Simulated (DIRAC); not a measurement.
# AlH: HF/dyall-v2z (X2C-1eSO, uncontracted yes)

We compute a point of an energy scan of AlH. 

Program for the calculation: DIRAC 26.1 (patched).

### Step 1. The molecule

AlH has 2 atoms, charge 0, and is taken as a singlet.

Bond lengths: Al1–H2 1.666 Å.

### Step 2. A point of an energy scan at HF/dyall-v2z (X2C-1eSO, uncontracted yes)

mol.mol reads:

```
DIRAC
AlH
basis from the library
C   2              A
       13.    1
Al        0.00000000      0.00000000      0.00000000
LARGE BASIS dyall.v2z
        1.    1
H         0.00000000      0.00000000      1.66612116
LARGE BASIS dyall.v2z
FINISH
```

hf.inp reads:

```
! AlH
**DIRAC
.WAVE FUNCTION
**HAMILTONIAN
.X2C
.NOAMFI
**INTEGRALS
*READIN
.UNCONTRACT
**WAVE FUNCTION
.SCF
*END OF INPUT
```

Started as:

```bash
$ pam --inp=hf.inp --mol=mol.mol --noarch --mw=122 --aw=276
```

The program printed:

```text
[...]
It.    1    -132.2503862305      0.00D+00  0.00D+00  0.00D+00               0.00507600s   Atom. scrpot
[...]
It.   12    -242.8913627386      2.84D-13 -1.33D-07  5.38D-08   DIIS   9    0.01100000s   LL
[...]
* Convergence after   12 iterations.
[...]
                                   TOTAL ENERGY
                                   ------------
   Charge of molecule : 0
   Electronic energy                        :    -247.02029639736020
   Other contributions to the total energy
   Nuclear repulsion energy                 :       4.12893365874544
[...]
   Total energy                             :    -242.89136273861476
[...]
  * Closed shell, f = 1.0000
   -58.61236507327  ( 2)       -4.92087770066  ( 2)       -3.22409255052  ( 2)       -3.20292891381  ( 2)       -0.49495162909  ( 2)
    -0.28832578640  ( 2)
  * Virtual eigenvalues, f = 0.0000
     0.03155540788  ( 2)        0.14921043089  ( 2)        0.24604507333  ( 2)        0.32152998149  ( 2)        0.36122800953  ( 2)
[...]
  * Closed shell, f = 1.0000
    -3.20351090514  ( 2)
  * Virtual eigenvalues, f = 0.0000
     0.03182683358  ( 2)        0.36206216047  ( 2)        0.42583777561  ( 2)        0.43023969844  ( 2)        1.23171924232  ( 2)
     2.60638811478  ( 2)       11.70384864225  ( 2)       41.97418000448  ( 2)      152.06566768399  ( 2)      666.22232575784  ( 2)
[...]
* HOMO - LUMO gap:
    E(LUMO) :     0.03155541 au (symmetry E1 )
  - E(HOMO) :    -0.28832579 au (symmetry E1 )
  ------------------------------------------
    gap     :     0.31988119 au
[...]
```

Run time: 0.3 s. Hardware: 1 thread of Arm Neoverse V2, shared host; peak memory 0.073 GiB.

### Step 3. Outcome

Level: HF/dyall-v2z (X2C-1eSO, uncontracted yes).

| quantity | value |
| --- | --- |
| total energy | -242.89136 Eh |
| HOMO energy | -7.85 eV |
| LUMO energy | 0.86 eV |
| HOMO–LUMO gap | 8.70 eV |
